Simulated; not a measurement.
**Nudged elastic band run: BFH3N**

The input (input.yaml):

```yaml
crystal:
  periodic: [false, false, false]
  atoms:
    - { symbol: B, position_ang: [0.455438, 0.020554, 0.120285] }
    - { symbol: "N", position_ang: [0.728052, -0.015916, 1.480025] }
    - { symbol: H, position_ang: [0.014419, -0.132079, 2.169944] }
    - { symbol: H, position_ang: [1.651488, 0.072217, 1.845474] }
    - { symbol: H, position_ang: [1.316904, 0.162189, -0.698462] }
    - { symbol: F, position_ang: [-0.8157, -0.106965, -0.294666] }
basis:
  gaussian: { orbitals: cc-pVDZ }
hamiltonian:
  xc: hf
neb:
  order_check: false
  images: 5
  f_tol: 0.05
  max_iterations: 60
  final_atoms:
    - { symbol: B, position_ang: [-0.51797951, -0.12337655, -1.22213398] }
    - { symbol: "N", position_ang: [1.11782132, 0.14893054, 1.3815372] }
    - { symbol: H, position_ang: [0.73130384, 0.63546694, 2.17482905] }
    - { symbol: H, position_ang: [1.54296685, -0.68930646, 1.74480344] }
    - { symbol: H, position_ang: [1.87172668, 0.7217787, 1.0370285] }
    - { symbol: F, position_ang: [-1.39523819, -0.69349317, -0.49346422] }
  initial_path:
    images:
      - { positions_ang: [[0.455438, 0.020554, 0.120285], [0.728052, -0.015916, 1.480025], [0.014419, -0.132079, 2.169944], [1.651488, 0.072217, 1.845474], [1.316904, 0.162189, -0.698462], [-0.8157, -0.106965, -0.294666]] }
      - { positions_ang: [[0.30324973, 0.01306246, 0.08046351], [0.83054725, -0.01007954, 1.45691681], [0.06268278, -0.17735106, 2.09420707], [1.73879752, 0.13948547, 1.87653681], [1.34085421, 0.10729538, -0.46991207], [-0.92553049, -0.07241272, -0.41561214]] }
      - { positions_ang: [[0.15106146, 0.00557092, 0.04064201], [0.9330425, -0.00424308, 1.43380863], [0.11094656, -0.22262311, 2.01847015], [1.82610705, 0.20675395, 1.90759963], [1.36480442, 0.05240176, -0.24136213], [-1.03536098, -0.03786043, -0.53655828]] }
      - { positions_ang: [[-0.0011268, -0.00192063, 0.00082052], [1.03553774, 0.00159339, 1.41070044], [0.15921034, -0.26789517, 1.94273322], [1.91341657, 0.27402242, 1.93866244], [1.38875463, -0.00249187, -0.0128122], [-1.14519147, -0.00330815, -0.65750442]] }
      - { positions_ang: [[-0.17341104, -0.04240593, -0.40683098], [1.0629656, 0.05070577, 1.40097936], [0.34990817, 0.03322553, 2.0200985], [1.78993333, -0.0470872, 1.87404277], [1.54974531, 0.23893165, 0.3371347], [-1.22854038, -0.23336982, -0.60282435]] }
      - { positions_ang: [[-0.34569527, -0.08289124, -0.81448248], [1.09039346, 0.09981815, 1.39125828], [0.54060601, 0.33434623, 2.09746378], [1.66645009, -0.36819683, 1.80942311], [1.710736, 0.48035518, 0.6870816], [-1.31188928, -0.46343149, -0.54814428]] }
      - { positions_ang: [[-0.51797951, -0.12337655, -1.22213398], [1.11782132, 0.14893054, 1.3815372], [0.73130384, 0.63546694, 2.17482905], [1.54296685, -0.68930646, 1.74480344], [1.87172668, 0.7217787, 1.0370285], [-1.39523819, -0.69349317, -0.49346422]] }
```

Launched with:

```bash
$ dft run input.yaml --threads 1 --pin off --max-ram 2048MiB --backend cpu --events-out ev --progress --plain --runs-dir out
```

Output, in part (warnings, iteration lines, the closing report on the highest movable image, with atoms numbered from 0):

```
NEB end point (image 0): max|allowed force component| = 2.616e-3 eV/Å (the criterion of neb.relax_end_points is 1.000e-2)
NEB end point (image 6): max|allowed force component| = 4.030e-3 eV/Å (the criterion of neb.relax_end_points is 1.000e-2)
NEB iter   1: max|band force component| = 1.969e1 eV/Å  barrier→ = 8.7937 eV  barrier← = 5.3965 eV  Δτ_max = 0.1937 Å  (191 SCF iters)
NEB iter   2: max|band force component| = 3.741e0 eV/Å  barrier→ = 6.5047 eV  barrier← = 3.1075 eV  Δτ_max = 0.2000 Å  (136 SCF iters)
NEB iter   3: max|band force component| = 2.873e0 eV/Å  barrier→ = 6.4963 eV  barrier← = 3.0991 eV  Δτ_max = 0.2000 Å  (142 SCF iters)
NEB iter   4: max|band force component| = 2.820e0 eV/Å  barrier→ = 6.3261 eV  barrier← = 2.9288 eV  Δτ_max = 0.0999 Å  (134 SCF iters)
NEB iter   5: max|band force component| = 1.455e0 eV/Å  barrier→ = 5.9248 eV  barrier← = 2.5275 eV  Δτ_max = 0.2000 Å  (144 SCF iters)
NEB iter   6: max|band force component| = 9.510e0 eV/Å  barrier→ = 5.6261 eV  barrier← = 2.2289 eV  Δτ_max = 0.1016 Å  (141 SCF iters)
NEB iter   7: max|band force component| = 1.561e0 eV/Å  barrier→ = 5.1142 eV  barrier← = 1.7170 eV  Δτ_max = 0.1999 Å  (133 SCF iters)
NEB iter   8: max|band force component| = 1.597e0 eV/Å  barrier→ = 5.4108 eV  barrier← = 2.0136 eV  Δτ_max = 0.1005 Å  (135 SCF iters)
NEB iter   9: max|band force component| = 8.349e-1 eV/Å  barrier→ = 4.9163 eV  barrier← = 1.5190 eV  Δτ_max = 0.1013 Å  (130 SCF iters)
NEB iter  10: max|band force component| = 1.283e0 eV/Å  barrier→ = 4.6770 eV  barrier← = 1.2798 eV  Δτ_max = 0.0508 Å  (145 SCF iters)
NEB iter  11: max|band force component| = 7.749e-1 eV/Å  barrier→ = 4.6895 eV  barrier← = 1.2923 eV  Δτ_max = 0.1001 Å  (122 SCF iters)
NEB iter  12: max|band force component| = 1.055e0 eV/Å  barrier→ = 4.5626 eV  barrier← = 1.1654 eV  Δτ_max = 0.0500 Å  (131 SCF iters)
NEB iter  13: max|band force component| = 9.154e-1 eV/Å  barrier→ = 4.4845 eV  barrier← = 1.0872 eV  Δτ_max = 0.0501 Å  (116 SCF iters)
NEB iter  14: max|band force component| = 7.898e-1 eV/Å  barrier→ = 4.3941 eV  barrier← = 0.9969 eV  Δτ_max = 0.1008 Å  (119 SCF iters)
NEB iter  15: max|band force component| = 4.453e0 eV/Å  barrier→ = 4.3444 eV  barrier← = 0.9472 eV  CI = image 2  Δτ_max = 0.2000 Å  (138 SCF iters)
NEB iter  16: max|band force component| = 4.847e0 eV/Å  barrier→ = 5.4574 eV  barrier← = 2.0602 eV  CI = image 2  Δτ_max = 0.0999 Å  (139 SCF iters)
NEB iter  17: max|band force component| = 1.181e0 eV/Å  barrier→ = 5.3563 eV  barrier← = 1.9591 eV  CI = image 2  Δτ_max = 0.1759 Å  (133 SCF iters)
NEB iter  18: max|band force component| = 3.959e-1 eV/Å  barrier→ = 5.3114 eV  barrier← = 1.9141 eV  CI = image 2  Δτ_max = 0.0448 Å  (120 SCF iters)
NEB iter  19: max|band force component| = 2.850e-1 eV/Å  barrier→ = 5.3068 eV  barrier← = 1.9095 eV  CI = image 2  Δτ_max = 0.0467 Å  (115 SCF iters)
NEB iter  20: max|band force component| = 1.674e-1 eV/Å  barrier→ = 5.3043 eV  barrier← = 1.9071 eV  CI = image 2  Δτ_max = 0.1425 Å  (115 SCF iters)
NEB iter  21: max|band force component| = 6.472e-1 eV/Å  barrier→ = 5.3040 eV  barrier← = 1.9067 eV  CI = image 2  Δτ_max = 0.0691 Å  (121 SCF iters)
NEB iter  22: max|band force component| = 1.135e-1 eV/Å  barrier→ = 5.3039 eV  barrier← = 1.9067 eV  CI = image 2  Δτ_max = 0.0671 Å  (120 SCF iters)
NEB iter  23: max|band force component| = 6.100e-2 eV/Å  barrier→ = 5.3038 eV  barrier← = 1.9066 eV  CI = image 2  Δτ_max = 0.0249 Å  (116 SCF iters)
NEB iter  24: max|band force component| = 1.746e-2 eV/Å  barrier→ = 5.3038 eV  barrier← = 1.9066 eV  CI = image 2  Δτ_max = 0.0000 Å  (249 SCF iters)
Total energy: -4904.50954118 eV, -180.2374012423 hartree
Atom 0 at     0.371364    -0.336276    -0.165165 Å, force     0.003453    -0.000367    -0.000492 eV/Å
Atom 1 at     0.802300     0.041554     1.237654 Å, force     0.001513    -0.000330    -0.002168 eV/Å
Atom 2 at     0.180471     0.388755     1.965519 Å, force     0.000117     0.000383     0.000443 eV/Å
Atom 3 at     1.638780    -0.391399     1.586896 Å, force    -0.000307    -0.000032     0.001342 eV/Å
Atom 4 at     1.323199     0.606490     0.250955 Å, force    -0.001855    -0.000190     0.000788 eV/Å
Atom 5 at    -0.965514    -0.309124    -0.253259 Å, force    -0.002921     0.000535     0.000086 eV/Å
Dipole moment:     0.288745     0.196034     0.869004 e Å
```

The run converged. Neighbouring images differ by up to 4.2 eV, so the band resolves the path poorly. A vibrational analysis at the climbing image gives one clearly imaginary mode, 1998i cm⁻¹: a first-order saddle point. The orbitals stay closed-shell, which can raise the energy where a bond breaks towards radicals; this wasn't checked here.

Final band (atoms are numbered from 1 in the order of the input):

| image | path coordinate (Å) | energy (eV) | B1–N2 (Å) | B1–H5 (Å) | N2–H5 (Å) |
| --- | --- | --- | --- | --- | --- |
| 0 | 0.00 | 0.00 | 1.39 | 1.20 | 2.26 |
| 1 | 0.80 | 1.13 | 1.38 | 1.18 | 1.97 |
| 2 | 1.59 | 5.30 | 1.52 | 1.40 | 1.25 |
| 3 | 2.26 | 3.83 | 1.92 | 2.14 | 1.01 |
| 4 | 2.92 | 3.47 | 2.54 | 2.89 | 1.01 |
| 5 | 3.59 | 3.40 | 3.07 | 3.48 | 1.01 |
| 6 | 4.25 | 3.40 | 3.09 | 3.40 | 1.01 |

Run time: 54 s on 1 thread of Arm Neoverse V1, on a shared host, peak memory 0.091 GiB.
